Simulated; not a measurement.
Reaction: LiF (SMILES [Li][F]) → LiF+ (parent SMILES [Li][F], doublet) + e-
Each species at its own B3LYP-D3(BJ)/def2-TZVP minimum.

Total energies in hartree. Radicals and triplets start from unrestricted determinants; spin-orbit coupling is neglected. Cores are frozen in correlated methods. No relativity.

```csv
species,HF/def2-TZVPP,CCSD(T)/def2-TZVPP,HF/def2-QZVPP,CCSD(T)/def2-QZVPP,CCSDT(Q)/def2-QZVPP
1: LiF (SMILES [Li][F]),-106.98564,-107.26493,-106.99176,-107.29915,-107.29942
"2: LiF+ (parent SMILES [Li][F], doublet)",-106.65647,-106.87031,-106.66184,-106.89755,-106.89786
```

Work out the adiabatic ionisation energy (0 K, harmonic B3LYP-D3(BJ) zero-point energies) in eV: take Hartree-Fock from def2-QZVPP, extrapolate the CCSD(T) correlation energy as X^-3 (X = 3, 4), and add CCSDT(Q) - CCSD(T) in def2-QZVPP. The further terms named in the bracket sum to -0.00142 hartree. 1 hartree = 27.211 eV.


Species 1: correlation (64·(-0.30739) - 27·(-0.27929))/37 = -0.32790; step -0.00027; E1 = -106.99176 + (-0.32790) + (-0.00027) = -107.31993
Species 2: correlation (64·(-0.23571) - 27·(-0.21384))/37 = -0.25167; step -0.00031; E2 = -106.66184 + (-0.25167) + (-0.00031) = -106.91382
-1·E1 +1·E2 -0.00142 = 0.40469 hartree = 11.01 eV. Measured: 11.30 eV (CCCBDB table in ASE). The composite differs from it by -0.29 eV; core, relativistic and spin-orbit terms are not in it. So large a gap may also come from another state, or from a fault of the table, which was not checked at its source.
